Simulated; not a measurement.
**HSi–GeH2, doublet: reading a ladder of total energies**

Geometry: a point of a stretch scan, not a stationary point.

```yaml
atoms:
  - { symbol: Si, position_ang: [-0.0542, 0.1548, 3.0722] }
  - { symbol: Ge, position_ang: [0.0226, -0.0404, -1.1736] }
  - { symbol: H, position_ang: [0.2090, -1.3453, 3.1382] }
  - { symbol: H, position_ang: [-0.3169, -1.2584, -2.0657] }
  - { symbol: H, position_ang: [-0.0131, 1.2009, -2.0945] }
```

Basis cc-pVTZ. Only valence electrons are correlated (noble-gas cores and the filled d shells of p-block atoms frozen), which leaves 11 electrons in 100 orbitals. R marks a restricted (for open shells ROHF) determinant, U an unrestricted one. No spin–orbit coupling is included, and no scalar relativity.

Full CI isn't at hand for all of this; UCCSDT(Q) serves as the reference, and is uncertain by the last step of the cluster series or more.

Unrestricted rows (U) aren't spin-pure: their determinants' ⟨S²⟩ exceeds S(S+1) by up to 0.43, so they mix in states of higher spin.

UCCSD has a T1 diagnostic of 0.082 and a largest doubles amplitude of 0.07.

Runs differ by some tens of microhartree through their thresholds and, for an open shell, their frozen cores, so steps under 0.03 kcal/mol mean nothing.

```tsv
level	total energy (hartree)
UHF	-2365.957045
UMP2	-2366.132746
UCCSD	-2366.185671
UCCSD(T)	-2366.192251
UCCSDT	-2366.193978
UCCSDT(Q)	-2366.194244
```

Task: What is the correlation energy at UCCSDT(Q), and what share of it do UMP2 and UCCSD recover?

Result: E(corr) = -2366.194244 − (-2365.957045) = -0.237199 hartree = -6.455 eV. UMP2: -0.175701 / -0.237199 = 74.07 %. UCCSD: -0.228626 / -0.237199 = 96.39 %.

Task: By how many kcal/mol does UCCSD(T) miss UCCSDT(Q) (1 hartree = 627.509 kcal/mol), and which steps make up the rest?

Result: -2366.192251 − (-2366.194244) = 0.001993 hartree = 1.25 kcal/mol. Steps: UCCSDT − UCCSD(T) = -1.08, UCCSDT(Q) − UCCSDT = -0.17 kcal/mol. Differences between like states or geometries often cancel part of this.

Run times: 15 timed runs behind this (inputs of 5 atoms) took 2.5 to 54 s of wall time each (median 8 s), on 1 to 2 threads of AMD EPYC 7R13, plus one NVIDIA H100 GPU for 14 of the runs. Among them: CCSD(T)/cc-pVTZ (2 runs), 8.5 to 30 s each on one NVIDIA H100 GPU, with 2 threads; CCSDT(Q)/cc-pVTZ (2 runs), 53 to 54 s each on one NVIDIA H100 GPU, with 2 threads. The times give a sense of scale, and aren't a controlled comparison. The hosts and some GPUs were shared, and the program was a development build.
